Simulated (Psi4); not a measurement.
# C2H2Cl2F2 (1,1-dichloro-2,2-difluoroethane), step by step, part 2 of 2

Psi4 1.11. Earlier steps stand in the parts before.

## 4. Outcome

This closing draws on all 2 parts.

| quantity | value |
| --- | --- |
| run 1, BLYP/pcseg-1: total energy at the end | -1197.36211 Eh |
| run 1, BLYP/pcseg-1: dipole moment | 0.18 D |
| run 1, BLYP/pcseg-1: HOMO energy | -7.65 eV |
| run 1, BLYP/pcseg-1: LUMO energy | -1.93 eV |
| run 1, BLYP/pcseg-1: HOMO–LUMO gap | 5.72 eV |
| run 2, BLYP/pcseg-1: lowest harmonic wavenumber | 73 cm⁻¹ |
| run 2, BLYP/pcseg-1: highest harmonic wavenumber | 3069 cm⁻¹ |
| run 2, BLYP/pcseg-1: zero-point energy | 106.4 kJ/mol |
| run 2, BLYP/pcseg-1: ideal-gas entropy at 298.15 K (symmetry number 1 as used) | 82.3 cal/(mol K) |

**Reading.** The optimisation (run 1, BLYP/pcseg-1) took 8 steps and changed the energy by -0.598 eV. All 18 modes (run 2, BLYP/pcseg-1) are real, so the shape is a minimum at this level.

Cost: of two timed runs behind this (inputs of 8 atoms), the shorter took 35 s of wall time and the longer 3.6 min, on one thread of Intel Xeon 6975P-C (Granite Rapids). Launch command of the longer: `psi4 -i input.dat -o output.dat -n 1`. The hosts were shared with other jobs, which can slow a run.
